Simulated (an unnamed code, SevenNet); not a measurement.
Elastic constant C12 (GPa) of 32 elemental metals, computed with the machine-learned potential SevenNet-0 (trained on PBE and PBE+U data) and with PBE in the unnamed code (PAW). The set holds measured phases with no doubt noted on the run or the magnetic state but for the caveats below. 4 more of the class have both values but aren't in it, for one of these reasons: built or high-temperature cells, doubts on the run or the magnetic state, unlike cells, values of zero, layered or molecular crystals. Solids without a value at one level (not run, failed, or a magnetic order lost), or held back for tests, aren't counted.

Every twentieth of the way through the set, in order of the shift (worked out from unrounded values):

```csv
solid,SevenNet-0,PBE,shift (%)
hcp Be,104,21.2,-80
hcp Os,374,220,-41
double-hcp La,22.2,15.3,-31
hcp Hf,92.8,69.5,-25
hcp Y,33.1,25.0,-24
bcc Li,16.7,13.1,-21
fcc Rh,228,179,-21
fcc Ir,287,229,-20
hcp Tc,271,219,-19.2
fcc Ni,192,157,-18.3
hcp Mg,29.4,24.2,-17.9
α-phase Ga,30.5,26.3,-13.7
fcc Pt,237,219,-7.6
fcc Al,67.4,64.6,-4.1
fcc Cu,126,123,-2.7
fcc Sr,9.88,9.82,-0.6
fcc Pd,150,152,+1.4
fcc Pb,33.2,35.7,+7.3
fcc Ca,13.1,14.9,+13.2
bcc K,2.01,3.42,+70
hcp Co,60.3,169,+181
```

The shift from SevenNet-0 to PBE has a median of -18.0 %, and eight in ten lie between -31 % and +13.2 %; PBE is the larger in 8 of 32. Each level is at its own cell, so the shift holds the change of volume too.

The unnamed code's runs of these crystals have no spin polarisation, but for bcc Fe, hcp Co, fcc Ni.

Density-functional runs with spin start from parallel moments for bcc Fe, parallel moments for hcp Co, parallel moments for fcc Ni.

Spin–orbit coupling is left out, also for the solids with elements from indium on (fcc Pt, hcp Os, double-hcp La, fcc Ir, hcp Re, hcp Hf, fcc Pb, hcp Lu, fcc Au); its size isn't shown.

Each level is taken at its own relaxed cell. The unnamed code's density-functional and Hartree–Fock values are scalar-relativistic unless marked +SOC, with PAW data made under PBE.

The unnamed code is an electronic-structure program.
